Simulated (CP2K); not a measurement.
**Si2NH6 (SMILES [SiH2]N[SiH3]) at PM3**

What is the vertical doublet–quartet gap of Si2NH6 at PM3? 

Program for the calculation: CP2K 2026.2.

4 further runs of the same task are left out: 1 that didn't finish, 3 set aside as unsound or not needed. Runs told in other sessions of the task aren't counted.

## (1) The system as given

Si2NH6: 9 atoms, total charge 0, spin state doublet. SMILES: `[SiH2]N[SiH3]`. Geometry: relaxed at PBE0-D4/def2-TZVP. This is one conformer, not always the lowest.

Bond lengths: Si1–N2 1.730 Å, N2–Si3 1.731 Å, Si1–H4 1.491 Å, Si1–H5 1.494 Å, N2–H6 1.011 Å, Si3–H7 1.488 Å, Si3–H8 1.483 Å, Si3–H9 1.488 Å. Some angles: Si1–N2–Si3 128.1°, Si1–N2–H6 115.1°, Si3–N2–H6 116.2°, N2–Si1–H4 107.7°, N2–Si1–H5 108.7°, N2–Si3–H7 111.1°, N2–Si3–H8 107.0°, N2–Si3–H9 112.0°, H4–Si1–H5 110.7°, H7–Si3–H8 109.8°.

## (2) The energy at PM3

qs.inp

```
&GLOBAL
  PROJECT qs
  RUN_TYPE ENERGY
  PRINT_LEVEL MEDIUM
&END GLOBAL
&FORCE_EVAL
  METHOD Quickstep
  &DFT
    CHARGE 0
    MULTIPLICITY 2
    SPIN_POLARIZED T
    # Quickstep
    &QS
      METHOD PM3
      EPS_DEFAULT 1.0E-10
      &SE
        &COULOMB
          CUTOFF [angstrom] 50
          RC_RANGE [angstrom] 0
        &END COULOMB
        &EXCHANGE
          CUTOFF [angstrom] 50
          RC_RANGE [angstrom] 0
        &END EXCHANGE
      &END SE
    &END QS
    # no periodic images
    &POISSON
      PERIODIC NONE
      POISSON_SOLVER ANALYTIC
    &END POISSON
    &SCF
      SCF_GUESS ATOMIC
      EPS_SCF 1.0E-07
      MAX_SCF 100
      ADDED_MOS 2
      &DIAGONALIZATION
        ALGORITHM STANDARD
      &END DIAGONALIZATION
      &MIXING
        METHOD DIRECT_P_MIXING
        ALPHA 0.4
      &END MIXING
    &END SCF
    &PRINT
      &MOMENTS
        PERIODIC F
        REFERENCE COM
        MAX_MOMENT 1
      &END MOMENTS
      &MO ON
        ENERGIES T
        OCCUPATION_NUMBERS T
        NDIGITS 6
        &EACH
          QS_SCF 0
        &END EACH
        ADD_LAST NUMERIC
      &END MO
      &HIRSHFELD OFF
      &END HIRSHFELD
    &END PRINT
  &END DFT
  # atoms, cell and kinds
  &SUBSYS
    # box in angstrom
    &CELL
      ABC [angstrom] 11.6 11.8 12.4
      PERIODIC NONE
    &END CELL
    &COORD
      Si    -1.200900     0.925300    -0.948400
      N      0.196900     0.625800     0.025200
      Si     0.611700    -0.820500     0.880200
      H     -1.616500    -0.372000    -1.554500
      H     -0.842900     1.913400    -2.010900
      H      0.764100     1.439300     0.222200
      H      1.982600    -1.276500     0.525400
      H     -0.378200    -1.853400     0.488500
      H      0.571600    -0.627700     2.355400
    &END COORD
    &TOPOLOGY
      &CENTER_COORDINATES
      &END CENTER_COORDINATES
    &END TOPOLOGY
  &END SUBSYS
&END FORCE_EVAL
```

Launch:

```
$ OMP_NUM_THREADS=1 cp2k.psmp qs.inp > qs.out
```

The program printed:

```text
CP2K| version string:                                       CP2K version 2026.2
[...]
 GLOBAL| Method name                                                        CP2K
[...]
 GLOBAL| Run type                                                         ENERGY
[...]
                             - Atoms:                                          9
[...]
                             - Spherical basis functions:                     18
[...]
 Number of electrons:                                                         10
[...]
     1 P_Mix/Diag. 0.40E+00    0.0     0.40802874       -10.7877783142 -1.08E+01
[...]
    35 DIIS/Diag.  0.81E-07    0.0     0.00000010       -14.6697436210 -1.14E-13
  *** SCF run converged in    35 steps ***
  Core-core repulsion energy [eV]:                            754.86261734420282
  Core Hamiltonian energy [eV]:                              -577.78447727346042
  Two-electron integral energy [eV]:                        -1152.52432963696424
  Electronic energy [eV]:                                   -1154.04664209194266
  Total energy [eV]:                                         -399.18402474773978
  Atomic reference energy [eV]:                               399.48688094346738
  Heat of formation [kcal/mol]:                                 6.98403034110676
[...]
 SE_DIPOLE| Moment [Debye]         -1.27592504       0.12356533      -0.48202209
 SE_DIPOLE| Derivative [a.u.]       0.00000000       0.00000000       0.00000000
 ENERGY| Total FORCE_EVAL ( QS ) energy [hartree]            -14.669743620979446
[...]
```

It took 0.8 s on 1 thread of AMD EPYC 9R45 (Zen 5), shared host; peak memory 0.24 GiB.

## (3) The quartet, same level

job.inp

```
&GLOBAL
    PROJECT_NAME job
    RUN_TYPE ENERGY
    PRINT_LEVEL MEDIUM
&END GLOBAL

&FORCE_EVAL
    METHOD QUICKSTEP
    &DFT
        CHARGE 0
        MULTIPLICITY 4
        SPIN_POLARIZED T
        &QS
            METHOD PM3
            EPS_DEFAULT 1.0E-10
            &SE
                &COULOMB
                    CUTOFF [angstrom] 50
                    RC_RANGE [angstrom] 0
                &END COULOMB
                &EXCHANGE
                    CUTOFF [angstrom] 50
                    RC_RANGE [angstrom] 0
                &END EXCHANGE
            &END SE
        &END QS
        &POISSON
            PERIODIC NONE
            POISSON_SOLVER ANALYTIC
        &END POISSON
        &SCF
            SCF_GUESS ATOMIC
            EPS_SCF 1.0E-07
            MAX_SCF 100
            ADDED_MOS 2
            &DIAGONALIZATION
                ALGORITHM STANDARD
            &END DIAGONALIZATION
            &MIXING
                METHOD DIRECT_P_MIXING
                ALPHA 0.4
            &END MIXING
        &END SCF
        &PRINT
            &MOMENTS
                PERIODIC F
                REFERENCE COM
                MAX_MOMENT 1
            &END MOMENTS
            &MO ON
                ENERGIES T
                OCCUPATION_NUMBERS T
                NDIGITS 6
                &EACH
                    QS_SCF 0
                &END EACH
                ADD_LAST NUMERIC
            &END MO
            &HIRSHFELD OFF
            &END HIRSHFELD
        &END PRINT
    &END DFT
    &SUBSYS
        &CELL
            ABC [angstrom] 11.6 11.8 12.4
            PERIODIC NONE
        &END CELL
        &COORD
            Si    -1.200900     0.925300    -0.948400
            N      0.196900     0.625800     0.025200
            Si     0.611700    -0.820500     0.880200
            H     -1.616500    -0.372000    -1.554500
            H     -0.842900     1.913400    -2.010900
            H      0.764100     1.439300     0.222200
            H      1.982600    -1.276500     0.525400
            H     -0.378200    -1.853400     0.488500
            H      0.571600    -0.627700     2.355400
        &END COORD
        &TOPOLOGY
            &CENTER_COORDINATES
            &END CENTER_COORDINATES
        &END TOPOLOGY
    &END SUBSYS
&END FORCE_EVAL
```

Launch:

```
$ OMP_NUM_THREADS=1 cp2k.psmp -i job.inp -o job.out
```

The program printed:

```text
CP2K| version string:                                       CP2K version 2026.2
[...]
 GLOBAL| Method name                                                        CP2K
[...]
 GLOBAL| Run type                                                         ENERGY
[...]
                             - Atoms:                                          9
[...]
                             - Spherical basis functions:                     18
[...]
 Number of electrons:                                                         11
[...]
     1 P_Mix/Diag. 0.40E+00    0.0     0.42700096       -10.7877783142 -1.08E+01
[...]
    31 DIIS/Diag.  0.67E-07    0.0     0.00000007       -14.5849238056 -5.97E-13
  *** SCF run converged in    31 steps ***
  Core-core repulsion energy [eV]:                            754.86261734420282
  Core Hamiltonian energy [eV]:                              -567.20065309127938
  Two-electron integral energy [eV]:                        -1169.07584889351165
  Electronic energy [eV]:                                   -1151.73857753803509
  Total energy [eV]:                                         -396.87596019383238
  Atomic reference energy [eV]:                               399.48688094346738
  Heat of formation [kcal/mol]:                                60.20926760262532
[...]
 SE_DIPOLE| Moment [Debye]         -1.07234915      -0.70600301      -0.67990151
 SE_DIPOLE| Derivative [a.u.]       0.00000000       0.00000000       0.00000000
 ENERGY| Total FORCE_EVAL ( QS ) energy [hartree]            -14.584923805637665
[...]
```

It took 0.8 s on 1 thread of AMD EPYC 9R45 (Zen 5), shared host; peak memory 0.24 GiB.

## (4) Outcome

At PM3:

| quantity | value |
| --- | --- |
| doublet: total energy | -14.66974 Eh |
| doublet: dipole moment | 1.37 D |
| doublet: HOMO energy (highest over α and β) | -7.32 eV |
| doublet: LUMO energy (lowest over α and β) | -1.05 eV |
| doublet: heat of formation | 7.0 kcal/mol |
| quartet: total energy | -14.58492 Eh |
| quartet: dipole moment | 1.45 D |
| quartet: HOMO energy (highest over α and β) | -6.31 eV |
| quartet: LUMO energy (lowest over α and β) | -2.57 eV |
| quartet: heat of formation | 60.2 kcal/mol |
| vertical energy of the quartet above the doublet | 2.308 eV |

What this shows: At this shape the quartet lies 2.31 eV (223 kJ/mol) above the doublet.
